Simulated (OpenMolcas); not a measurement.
# HF (hydrogen fluoride) at 6 levels

Wanted: a comparison of 6 runs (HF/STO-3G, HF/3-21G, B3LYP/6-31G*, B3LYP/cc-pVTZ, SVWN5/cc-pVTZ, TPSS/cc-pVTZ) of HF (hydrogen fluoride). 

The results are computed with OpenMolcas 26.06.

## Step 1: Starting point

The species is HF (2 atoms), meant as a singlet with charge 0. As SMILES, `F`. The F1–H2 distance was set to 1.058 Å, away from the relaxed value.

Bond lengths: F1–H2 1.058 Å.

## Step 2: The energy at HF/STO-3G (run 1)

Input file test.input:

```
&gateway
baslib=$CurrDir
coord
2
angstrom
F       -0.507038       0.187994      -0.255339
H        0.390000      -0.144600       0.196400
basis=STO-3G
group=NoSym
&seward
&scf
thresholds=1e-10 1e-07 1e-07 1e-05
prorbitals=0
```

The basis set STO-3G is read from a file made from the Basis Set Exchange's data (not shown).

Command:

```console
$ export MOLCAS_MEM=1860
$ pymolcas test.input > test.log
```

Standard output:

```text
--- Start Module: gateway ---
[...]
--- Stop Module: gateway /rc=_RC_ALL_IS_WELL_ ---
--- Start Module: seward ---
[...]
      Basis functions            6
--- Stop Module: seward /rc=_RC_ALL_IS_WELL_ ---
--- Start Module: scf ---
[...]
       Convergence after   7 Iterations
[...]
::    Total SCF energy                                -98.5616318595
[...]
      Total spin, S                                     0.0000000000
[...]
      Total electronic charge=   10.000000
      Total            charge=   -0.000000
[...]
      Dipole Moment (debye):
      Origin of the operator (angstrom)=   -0.4618    0.1712   -0.2326
                   X=  9.8518E-01               Y= -3.6527E-01               Z=  4.9613E-01           Total=  1.1620E+00
      Quadrupole Moment (debye*angstrom):
[...]
--- Stop Module: scf /rc=_RC_ALL_IS_WELL_ ---
[...]
```

It took 2.1 s on 1 thread of Intel Xeon Platinum 8259CL at 2.50GHz (Skylake/Cascade Lake), shared host; peak memory 0.37 GiB.

## Step 3: The energy at HF/3-21G (run 2)

Input file test.input:

```
* FH Hartree-Fock
>>> EXPORT MOLCAS_PRINT=2

&GATEWAY
 BasLib=$CurrDir
 BasisSet
 F.3-21G....
 F1 -0.507038 0.187994 -0.255339 angstrom
 End of Basis
 BasisSet
 H.3-21G....
 H2 0.390000 -0.144600 0.196400 angstrom
 End of Basis

&SEWARD

&SCF
 Thresholds=1e-10 1e-07 1e-07 1e-05
 PrOrbitals=1 2
```

The basis set 3-21G is read from a file made from the Basis Set Exchange's data (not shown).

Command:

```console
$ export MOLCAS_MEM=1860
$ pymolcas test.input > test.log
```

Standard output:

```text
--- Start Module: gateway ---
[...]
--- Stop Module: gateway /rc=_RC_ALL_IS_WELL_ ---
--- Start Module: seward ---
[...]
      Basis functions           11
--- Stop Module: seward /rc=_RC_ALL_IS_WELL_ ---
[...]
--- Start Module: scf ---
[...]
       Convergence after   9 Iterations
[...]
::    Total SCF energy                                -99.4481899944
[...]
      Total spin, S                                     0.0000000000
[...]
      Total electronic charge=   10.000000
      Total            charge=   -0.000000
[...]
      Dipole Moment (debye):
      Origin of the operator (angstrom)=   -0.4618    0.1712   -0.2326
                   X=  1.9136E+00               Y= -7.0949E-01               Z=  9.6365E-01           Total=  2.2569E+00
      Quadrupole Moment (debye*angstrom):
[...]
--- Stop Module: scf /rc=_RC_ALL_IS_WELL_ ---
[...]
```

Run time: 2.2 s. Hardware: 1 thread of Intel Xeon Platinum 8259CL at 2.50GHz (Skylake/Cascade Lake), shared host; peak memory 0.37 GiB.

Runs 3 to 5 aren't shown in full; the table further down has their settings and results.

## Step 4: The energy at TPSS/cc-pVTZ (run 6)

Input file run.inp:

```
&GATEWAY
  BasLib = $CurrDir
  Coord
  2
  angstrom
  F       -0.507038       0.187994      -0.255339
  H        0.390000      -0.144600       0.196400
  Basis = cc-pVTZ
  Group = NoSym

&SEWARD
  GridInput
  Grid=UltraFine
  End of Grid

&SCF
  KSDFT = 2
  1.0 MGGA_X_TPSS
  1.0 MGGA_C_TPSS
  Thresholds = 1e-10 1e-07 1e-07 1e-05
  PrOrbitals = 1 2
```

The basis set cc-pVTZ is read from a file made from the Basis Set Exchange's data (not shown).

Command:

```console
$ export MOLCAS_MEM=1860
$ pymolcas run.inp > run.log
```

Standard output:

```text
--- Start Module: gateway ---
[...]
--- Stop Module: gateway /rc=_RC_ALL_IS_WELL_ ---
--- Start Module: seward ---
[...]
      Basis functions           44
--- Stop Module: seward /rc=_RC_ALL_IS_WELL_ ---
[...]
--- Start Module: scf ---
[...]
       Convergence after  10 Iterations
[...]
::    Total KS-DFT energy                            -100.4714307041
[...]
      Total spin, S                                     0.0000000000
[...]
      Total electronic charge=   10.000000
      Total            charge=   -0.000000
[...]
      Dipole Moment (debye):
      Origin of the operator (angstrom)=   -0.4618    0.1712   -0.2326
                   X=  1.6643E+00               Y= -6.1706E-01               Z=  8.3811E-01           Total=  1.9629E+00
      Quadrupole Moment (debye*angstrom):
[...]
--- Stop Module: scf /rc=_RC_ALL_IS_WELL_ ---
[...]
```

Run time: 6.9 s. Hardware: 1 thread of Intel Xeon Platinum 8259CL at 2.50GHz (Skylake/Cascade Lake), shared host; peak memory 0.38 GiB.

## Step 5: All runs side by side

```csv
run,level,integration grid,energy (Eh),dipole moment (D),HOMO energy (eV),LUMO energy (eV),wall time
1,HF/STO-3G,–,-98.561632,1.16,-12.57,13.48,2.1 s
2,HF/3-21G,–,-99.448190,2.26,-16.07,5.88,2.2 s
3,B3LYP/6-31G* (spherical functions),UltraFine,-100.406576,2.00,-9.96,0.47,3.6 s
4,B3LYP/cc-pVTZ,UltraFine,-100.468954,2.03,-10.78,-0.46,5.7 s
5,SVWN5/cc-pVTZ,UltraFine,-99.821704,2.04,-8.98,-1.06,4.5 s
6,TPSS/cc-pVTZ,UltraFine,-100.471431,1.96,-9.00,-0.80,6.9 s
```

## Step 6: What came out

| quantity | value |
| --- | --- |
| run 6: total energy | -100.47143 Eh |
| run 6: dipole moment | 1.96 D |
| run 6: HOMO energy | -9.00 eV |
| run 6: LUMO energy | -0.80 eV |
| run 6: HOMO–LUMO gap | 8.20 eV |

In words: The dipole moment (its size) runs from 1.16 D (HF/STO-3G) to 2.26 D (HF/3-21G). The HOMO–LUMO gap runs from 7.91 eV (SVWN5/cc-pVTZ) to 26.05 eV (HF/STO-3G). The two ends differ in method and basis. Totals of different functionals can't be ranked against each other. In run 1 the basis is minimal, so the values are rough. All runs together took 25 s, the longest 6.9 s.
